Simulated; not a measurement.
# Energy of hypothetical graphite-type As (flat layers, space group No. 194) less that of rhombohedral A7 As, by level of theory

No measured value is used here.

```json
[
 {"level (code)": "PBE", "value (meV/atom)": "___"},
 {"level (code)": "PBEsol", "value (meV/atom)": "441"},
 {"level (code)": "PBE-D3(BJ)", "value (meV/atom)": "462"}
]
```

Question: Some entries are withheld; supply them.

Answer: 
- PBE, value (meV/atom): 428

Each level is taken at its own relaxed cell. The program's density-functional and Hartree–Fock values are scalar-relativistic unless marked +SOC, with PAW data made under PBE.
